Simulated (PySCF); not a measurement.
Lewis adducts of B(CH3)3. Isolated molecules, 0 K electronic values unless said otherwise. One relaxed conformer stands for each flexible species; it need not be the lowest. Strings in code marks are SMILES.

The numbers are results of PySCF 2.14.0 with B3LYP-D3(BJ)/def2-TZVP // B3LYP-D3(BJ)/def2-SVP, not measurements. All candidates: neutral, multiplicity 1. B3LYP has the VWN-RPA correlation part, as in Gaussian. Delta-SCF ions had no search for a lower state. Excitations are Tamm–Dancoff values on a coarser integration grid. The basis has no diffuse functions, so Rydberg states are missing or too high.

- HOMO–LUMO gap = 4.77 eV
- S1 excitation (TDA) = 4.11 eV
- vertical ionisation energy (Delta-SCF) = 8.80 eV

Problem. Identify which member has these values.
A) `COC`
B) [B(CH3)3(S(CH3)2)]
C) [B(CH3)3(pyridine)]
D) [B(CH3)3(CH3CN)]

Solution. C, [B(CH3)3(pyridine)]. The others give [B(CH3)3(S(CH3)2)]: 7.31 eV, 6.08 eV, 9.13 eV; [B(CH3)3(CH3CN)]: 6.27 eV, 5.25 eV, 8.99 eV; `COC`: 8.22 eV, 7.13 eV, 9.95 eV
